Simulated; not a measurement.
`CC(C)(C)C=O` + `[MgH][SH]` → `C[S][MgH]` + `CC(C)C=O`  (substitution at a C–C bond)

Computed with an electronic-structure code on PBE0-D4/def2-TZVP structures; ΔE is electronic, products minus reactants. CBS: MP2 limit from def2 TZ/QZ plus the TZ coupled-cluster correction, frozen cores. Functionals use def2-TZVPP. For Mg outer-core shells are correlated without core-valence functions, which leaves a few kJ/mol of doubt a bond. One conformer a species, not always the lowest.

```csv
level,ΔE (kJ/mol)
BLYP-D4,33.7
PBE0-D4,37.8
ωB97X-V,41.0
BLYP,25.6
HF/def2-SVP,40.5
CCSD/def2-SVP,53.1
CCSD(T)/def2-SVP,54.6
MP2/def2-QZVPP,46.3
```

What does CCSD(T)/CBS give? (An estimate is asked.)

The calculation gave: +43.2 kJ/mol. The listed levels differ from it by -9.5, -5.4, -2.2, -17.6, -2.7, 9.9, 11.4, 3.1 kJ/mol.

Largest T1 diagnostic among the species: 0.012.

In def2-TZVPP, CCSD(T) changes the Hartree–Fock value by +12.7 kJ/mol (the triples alone add +1.0 kJ/mol) and MP2 changes it by +14.5 kJ/mol. From PBE to PBE0 (25 % exact exchange), in def2-TZVPP and without D4, ΔE moves by +3.4 kJ/mol. At CCSD(T), def2-SVP lies +11.3 kJ/mol from the extrapolated value and def2-TZVPP +3.1 kJ/mol.

CCSD(T)/CBS has its own doubt, a few kJ/mol and more with outer-core shells, so smaller differences from it don't rank the levels.

Wall-clock times of runs on species here: PBE0-D4/def2-TZVP vibrational analysis (4 runs), 12 s to 4.5 min each. They ran on 2 to 4 threads of AMD EPYC 7R13 or Intel Xeon Platinum 8375C (where recorded), plus one NVIDIA H100 GPU for one of the runs. Some shared hosts and GPUs; development build.
